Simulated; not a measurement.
Trial structure: [ammonia]+ (intended: bonds N1–H2, N1–H3, N1–H4), every atom displaced at random, sigma 0.40 A.

```xyz
4

N     -0.1446     0.0279     0.4348
H     -0.5385    -0.6360    -0.4883
H     -0.2921     0.8237    -0.2027
H      0.9752    -0.2156     0.2562
```
Charge +1, spin multiplicity 2.

Level of theory: frozen-core CCSD(T)/def2-TZVP, unrestricted.

After 5 energy evaluations the energy has fallen by 247.3 kJ/mol and the intended bonds are there. The end point (D3h): minimum.

Final geometry:
Bond lengths (Å): N1–H2 1.025, N1–H3 1.025, N1–H4 1.026; angles (°): H2–N1–H3 120.0, H2–N1–H4 120.0, H3–N1–H4 120.0.

At the end point <S²> of the reference = 0.76. Bonds are judged by distance (1.2 times the sum of covalent radii, 1.32 for bridging hydrogen, 1.5 where pieces are held stiffly; atoms across a flat four-ring of two O, N, S or halogen bridges, and doubly bridged s-block atoms, are not joined).

The first relaxation and Hessian took very roughly 80 core-seconds.
